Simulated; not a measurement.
Isomers

Structures of C3H6N (charge +1), singlet, relaxed at PBE0-D4/def2-TZVP (vibrations not checked; lower isomers may exist, and structures with a doubtful reference or unclear bonds are left out). Program: an electronic-structure code. Basis: def2-TZVPP. Cores are frozen in the correlated methods. B3LYP uses VWN-RPA correlation.

Question: Rank them by CCSD(T) energy, lowest first, and give each one's height above the lowest. Links in brackets join atoms within 1.22 times the sum of their covalent radii (1.1 for two metals). (To be estimated.)
A.
C₃H₆N ([CH2][CH][NH][CH2]), total charge +1
```
10
angstrom
C -1.3530 0.6207 -0.9890
C -0.1041 0.3652 -0.6284
N 0.1673 -0.3312 0.5648
C 1.3203 -0.6377 1.0206
H -1.5508 1.1570 -1.9078
H -2.2088 0.3134 -0.3965
H 0.7740 0.6553 -1.1918
H -0.6500 -0.6108 1.1056
H 1.3971 -1.1787 1.9563
H 2.2081 -0.3531 0.4661
```
B.
C₃H₆N ([CH3][CH]1[CH][NH]1), total charge +1
```
10
angstrom
C -1.1816 0.4564 -0.9356
C 0.0659 0.4249 -0.1249
N 0.0334 -0.1263 1.2768
C 0.6159 -0.8295 0.4326
H -0.9080 0.4781 -1.9934
H -1.8156 -0.4124 -0.7554
H 0.7701 1.2446 -0.2371
H -0.2654 -0.0785 2.2485
H 1.1216 -1.7870 0.3592
H -1.7459 1.3664 -0.7232
```
C.
C₃H₆N ([CH2][N][CH][CH3]), total charge +1
```
10
angstrom
C -1.6907 1.0837 0.1853
N -0.5965 0.6047 -0.1515
C 0.5041 0.1206 -0.4879
C 1.1380 -1.0355 0.1740
H -2.6082 0.7088 -0.2678
H -1.7272 1.8782 0.9303
H 1.0026 0.6074 -1.3294
H 1.3072 -1.8129 -0.5784
H 2.1273 -0.7287 0.5292
H 0.5433 -1.4262 0.9962
```
D.
C₃H₆N ([CH2][N]1[CH2][CH2]1), total charge +1
```
10
angstrom
C -1.1150 -0.1883 -0.2449
C 1.0292 1.2154 0.1194
C -0.0194 -1.1512 0.1134
N 0.2190 0.2586 0.0254
H -1.4274 -0.1088 -1.2807
H -1.8512 0.0744 0.5073
H 0.4354 -1.7462 -0.6715
H 0.0116 -1.5630 1.1165
H 0.6834 2.2288 -0.0664
H 2.0639 1.0154 0.3850
```

Answer: Computed: A (0.0 kJ/mol), C (14.2 kJ/mol), D (81.3 kJ/mol), B (137.3 kJ/mol). Heights count from the lowest.

Question: Do PBE-D4, r2SCAN-D4, PBE0-D4, B3LYP-D4, wB97M-V, HF, MP2 give the same order? (A judgement: the text doesn't fix the answer.)

Answer: The calculation gives: All do.

The T1 diagnostic stays at or below 0.017. The restricted Hartree–Fock reference is unstable towards an unrestricted one at one or more of these structures.

For scale, one of the runs: CCSD(T)/def2-TZVPP, 208 basis functions, launched by `dft run in.yaml --threads 2 --pin off --events-out ev --progress --plain --max-ram 4352MiB`. Time: 74 s of wall clock on 2 CPU threads of an Arm Neoverse V2; the host was shared. Peak host memory: 2.9 GiB.
